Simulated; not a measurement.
Job for the program: U-CCSD(T)/cc-pVDZ on C2, a point of a bond scan (R = 2.182 Å).

Input:
```yaml
crystal:
  periodic: [false, false, false]
  atoms:
    - {symbol: C, position_ang: [-0.00000000, -0.00000000, -0.62354277]}
    - {symbol: C, position_ang: [0.00000000, 0.00000000, 1.55885693]}
basis:
  gaussian:
    orbitals: cc-pVDZ
correlation: {method: ccsd_t, electrons: outside_noble_gas}
scf: {omitted_lower_state_checks: [cluster_reference]}
magnetization: {spin_polarized: true, initial_magnetization: 0}
```

The log:

```
WARN dft: RAYON_NUM_THREADS=1 ignored (pool sized by the plan → 1); use --threads N
Functional definition: HF
these checks for a lower state are left out or cut short: cluster_reference
integrals: 0.00 GiB planned
268 factors; integrals over basis functions are off by at most 1.8e-3 eV
mean field: 0.05 GiB planned
mean field evaluation 1: about -2046.6876 eV, gradient 4.6e0 eV
mean field evaluation 2: about -2046.6878 eV, gradient 4.6e0 eV
mean field evaluation 4: about -2046.9290 eV, gradient 4.5e-1 eV
mean field evaluation 8: about -2046.9317 eV, gradient 8.7e-5 eV
mean field evaluation 16: about -2047.1414 eV, gradient 1.4e0 eV
mean field evaluation 32: about -2051.0576 eV, gradient 1.3e-2 eV
mean field evaluation 64: about -2050.1030 eV, gradient 1.8e-1 eV
mean field evaluation 96: about -2049.2251 eV, gradient 8.7e-7 eV
mean field evaluation 128: about -2049.2251 eV, gradient 4.0e-5 eV
mean field evaluation 160: about -2049.0849 eV, gradient 2.2e-6 eV
mean field evaluation 192: about -2050.8413 eV, gradient 1.1e0 eV
mean field evaluation 224: about -2051.0440 eV, gradient 1.2e0 eV
mean field evaluation 256: about -2050.7887 eV, gradient 2.0e-6 eV
mean field evaluation 288: about -2051.0571 eV, gradient 1.4e-1 eV
mean field evaluation 320: about -2047.1146 eV, gradient 6.7e-1 eV
mean field evaluation 352: about -2050.0938 eV, gradient 3.0e-1 eV
mean field -2051.05767625 eV, -75.3749793452 hartree, gradient 2.2e-6 eV, S^2 2.033441; 25 other end points of the search recorded, 0 dependent functions left out
2 core orbitals not correlated
reference -2051.05767625 eV, -75.3749793452 hartree; 4, 4 occupied and 22, 22 virtual orbitals, 268 factors
second order -3.02883549 eV of doubles, -0.00000000 eV of singles
coupled cluster: 0.06 GiB planned
cycle   1  -3.77537694 eV  change   -7.5e-1 eV  update   7.8e-2
cycle   2  -4.18194087 eV  change   -4.1e-1 eV  update   4.2e-2
cycle   3  -4.26011707 eV  change   -7.8e-2 eV  update   2.5e-2
cycle   4  -4.29232567 eV  change   -3.2e-2 eV  update   1.7e-2
cycle   5  -4.33010903 eV  change   -3.8e-2 eV  update   1.3e-2
cycle   6  -4.34559974 eV  change   -1.5e-2 eV  update   7.0e-3
cycle   7  -4.35203516 eV  change   -6.4e-3 eV  update   3.6e-3
cycle   8  -4.35716204 eV  change   -5.1e-3 eV  update   2.1e-3
cycle   9  -4.35595813 eV  change    1.2e-3 eV  update   1.4e-3
cycle  10  -4.35721569 eV  change   -1.3e-3 eV  update   9.9e-4
cycle  11  -4.35799167 eV  change   -7.8e-4 eV  update   5.8e-4
cycle  12  -4.35817599 eV  change   -1.8e-4 eV  update   3.8e-4
cycle  13  -4.35788842 eV  change    2.9e-4 eV  update   2.9e-4
cycle  14  -4.35785994 eV  change    2.8e-5 eV  update   2.1e-4
cycle  15  -4.35813865 eV  change   -2.8e-4 eV  update   1.4e-4
cycle  16  -4.35825052 eV  change   -1.1e-4 eV  update   8.4e-5
cycle  17  -4.35821659 eV  change    3.4e-5 eV  update   4.8e-5
cycle  18  -4.35815703 eV  change    6.0e-5 eV  update   3.1e-5
cycle  19  -4.35813728 eV  change    2.0e-5 eV  update   2.1e-5
cycle  20  -4.35815312 eV  change   -1.6e-5 eV  update   1.3e-5
cycle  21  -4.35816635 eV  change   -1.3e-5 eV  update   8.6e-6
cycle  22  -4.35816724 eV  change   -8.9e-7 eV  update   4.6e-6
coupled cluster: 0.06 GiB planned
perturbative correction -0.18156101 eV, -0.0066722442 hartree
WARN: in the space of 8 natural orbitals, full CI finds another state of this spin 0.297 eV below this run's state, or below the method's energy where it …
Total energy: -2055.59740450 eV, -75.5418112813 hartree
Checks for a lower state left out: cluster_reference
```

Self-consistency was reached. Its determinant has ⟨S²⟩ = 2.03, a mixture of spin states.

Warnings raised: lower state.

Cost: about 2.2 core-seconds (a rough figure).
